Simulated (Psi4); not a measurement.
# AlCl (aluminium monochloride) at PBE/aug-cc-pVTZ

What is the energy change on altering one bond length of AlCl (aluminium monochloride) at PBE/aug-cc-pVTZ? 

The calculation is run with Psi4 1.11.

### Step 1. The molecule

AlCl: 2 atoms, total charge 0, spin state singlet. SMILES: `[Al][Cl]`. Geometry: the measured bond length.

Bond lengths: Al1–Cl2 2.130 Å.

### Step 2. A single-point energy at PBE/aug-cc-pVTZ

Contents of job.in:

```
memory 1600 MB

molecule geom {
  Al     0.00000000     0.00000000     0.00000000
  Cl     0.00000000     0.00000000     4.02533018
  units bohr
  symmetry c1
  no_reorient
  no_com
}

set puream true
set e_convergence 1e-09
set d_convergence 1e-08
set scf_type pk
set dft_radial_points 99
set dft_spherical_points 590

E, wfn = energy("pbe/aug-cc-pVTZ", return_wfn=True)
```

On the command line:

```sh
$ psi4 -i job.in -o job.out -n 1
```

job.out:

```text
[...]
  Running in c1 symmetry.
[...]
  Nuclear repulsion =   54.902328533953948
[...]
  Multiplicity = 1
[...]
  Nalpha       = 15
  Nbeta        = 15
[...]
    Number of basis functions: 100
[...]
   @RKS iter   1:  -702.31473442416222   -2.40695e-01   3.95711e-03 ADIIS/DIIS
[...]
   @RKS iter  10:  -702.38707223679273   -4.32010e-12   2.38900e-09 DIIS
[...]
    Orbital Energies [Eh]
    ---------------------
    Doubly Occupied:
       1A   -100.683390     2A    -55.434202     3A     -9.168447
       4A     -6.987749     5A     -6.986113     6A     -6.986113
       7A     -3.963648     8A     -2.568089     9A     -2.568089
      10A     -2.563256    11A     -0.732967    12A     -0.367331
      13A     -0.293392    14A     -0.293392    15A     -0.222817
[...]
  @RKS Final Energy:  -702.38707223679273
   => Energetics <=
    Nuclear Repulsion Energy =             54.9023285339539484
    One-Electron Energy =               -1082.0041379631629752
    Two-Electron Energy =                 371.2314482816265127
    DFT Exchange-Correlation Energy =     -46.5167110892103040
    Empirical Dispersion Energy =           0.0000000000000000
    VV10 Nonlocal Energy =                  0.0000000000000000
    Total Energy =                       -702.3870722367927328
[...]
 Multipole Moments:
 ------------------------------------------------------------------------------------
     Multipole            Electronic (a.u.)      Nuclear  (a.u.)        Total (a.u.)
 ------------------------------------------------------------------------------------
 L = 1.  Multiply by 2.5417464519 to convert [e a0] to [Debye]
 Dipole X            :          0.0000000            0.0000000            0.0000000
 Dipole Y            :          0.0000000            0.0000000            0.0000000
 Dipole Z            :        -68.9888677           68.4306131           -0.5582546
 Magnitude           :                                                    0.5582546
[...]
```

Wall time 18 s (1 thread of AMD EPYC 7R43 (Zen 3), shared host); peak memory 0.9 GiB.

### Step 3. The distorted shape, same level

Contents of alcl.json:

```json
{
 "schema_name": "qcschema_input",
 "schema_version": 1,
 "molecule": {
  "schema_name": "qcschema_molecule",
  "schema_version": 2,
  "symbols": ["Al", "Cl"],
  "geometry": [0.0, 0.0, -2.01272273, 0.0, 0.0, 4.02533018],
  "molecular_charge": 0,
  "molecular_multiplicity": 1,
  "fix_symmetry": "c1",
  "fix_com": true,
  "fix_orientation": true
 },
 "driver": "energy",
 "model": {
  "method": "pbe",
  "basis": "aug-cc-pVTZ"
 },
 "keywords": {
  "puream": true,
  "e_convergence": 1e-09,
  "d_convergence": 1e-08,
  "scf_type": "pk",
  "dft_radial_points": 99,
  "dft_spherical_points": 590,
  "scf_properties": ["MULLIKEN_CHARGES", "WIBERG_LOWDIN_INDICES", "LOWDIN_CHARGES"]
 }
}
```

On the command line:

```sh
$ psi4 --qcschema alcl.json -n 1 --memory 1600MB
```

stdout:

```text
[...]
  Running in c1 symmetry.
[...]
  Nuclear repulsion =   36.601202953022813
[...]
  Multiplicity = 1
[...]
  Nalpha       = 15
  Nbeta        = 15
[...]
    Number of basis functions: 100
[...]
   @RKS iter   1:  -702.18933671840853   -3.51657e-01   4.58689e-03 DIIS/ADIIS
[...]
   @RKS iter  12:  -702.31920901418960   -4.43379e-12   7.28563e-09 DIIS
[...]
    Orbital Energies [Eh]
    ---------------------
    Doubly Occupied:
       1A   -100.614752     2A    -55.515984     3A     -9.096103
       4A     -6.917336     5A     -6.913388     6A     -6.913388
       7A     -4.038369     8A     -2.642571     9A     -2.642571
      10A     -2.639688    11A     -0.635687    12A     -0.337279
      13A     -0.223567    14A     -0.206547    15A     -0.206547
[...]
  @RKS Final Energy:  -702.31920901418960
   => Energetics <=
    Nuclear Repulsion Energy =             36.6012029530228133
    One-Electron Energy =               -1045.8856049888436246
    Two-Electron Energy =                 353.3764130544913087
    DFT Exchange-Correlation Energy =     -46.4112200328601574
    Empirical Dispersion Energy =           0.0000000000000000
    VV10 Nonlocal Energy =                  0.0000000000000000
    Total Energy =                       -702.3192090141895960
[...]
 Multipole Moments:
 ------------------------------------------------------------------------------------
     Multipole            Electronic (a.u.)      Nuclear  (a.u.)        Total (a.u.)
 ------------------------------------------------------------------------------------
 L = 1.  Multiply by 2.5417464519 to convert [e a0] to [Debye]
 Dipole X            :         -0.0000000            0.0000000           -0.0000000
 Dipole Y            :          0.0000000            0.0000000            0.0000000
 Dipole Z            :        -45.3292004           42.2652176           -3.0639828
 Magnitude           :                                                    3.0639828
[...]
  Mulliken Charges: (a.u.)
   Center  Symbol    Alpha    Beta     Spin     Total
       1    AL     6.20003  6.20003  0.00000  0.59993
       2    CL     8.79997  8.79997  0.00000 -0.59993
   Total alpha = 15.00000, Total beta = 15.00000, Total charge = -0.00000
  Lowdin Charges: (a.u.)
   Center  Symbol    Alpha    Beta     Spin     Total
       1    AL     6.29969  6.29969  0.00000  0.40062
       2    CL     8.70031  8.70031  0.00000 -0.40062
  Total alpha = 15.00000, Total beta = 15.00000, Total charge = -0.00000
[...]
```

The result, in JSON:

```text
{
 "driver": "energy",
 "model": {
  "method": "pbe",
  "basis": "aug-cc-pVTZ"
 },
 "success": true,
 "return_result": -702.3192090141896,
 "properties": {
  "calcinfo_nbasis": 100,
  "calcinfo_nmo": 100,
  "calcinfo_nalpha": 15,
  "calcinfo_nbeta": 15,
  "calcinfo_natom": 2,
  "nuclear_repulsion_energy": 36.60120295302281,
  "return_energy": -702.3192090141896,
  "scf_one_electron_energy": -1045.8856049888436,
  "scf_two_electron_energy": 353.3764130544913,
  "scf_xc_energy": -46.41122003286016,
  "scf_dipole_moment": [-3.01641427634128e-14, 1.0233027455346598e-14, -3.0639828154673907],
  "scf_total_energy": -702.3192090141896,
  "scf_iterations": 12
 }
}
```

Run time: 26 s. Hardware: 1 thread of AMD EPYC 7R43 (Zen 3), shared host; peak memory 0.89 GiB.

### Step 4. Results

Level: PBE/aug-cc-pVTZ.

```
                                                           quantity          value
                                          first shape: total energy  -702.38707 Eh
                                         first shape: dipole moment         1.42 D
                                           first shape: HOMO energy       -6.06 eV
                                           first shape: LUMO energy       -2.39 eV
                                         first shape: HOMO–LUMO gap        3.68 eV
                                      distorted shape: total energy  -702.31921 Eh
                                     distorted shape: dipole moment         7.79 D
                                       distorted shape: HOMO energy       -5.62 eV
                                       distorted shape: LUMO energy       -3.76 eV
                                     distorted shape: HOMO–LUMO gap        1.86 eV
energy change with the Al1–Cl2 bond stretched from 2.130 to 3.195 Å       1.847 eV
```

In words: With the Al1–Cl2 bond stretched from 2.130 to 3.195 Å the energy rises by 1.85 eV (43 kcal/mol). The first shape isn't relaxed at this level, so the change isn't measured from a minimum.
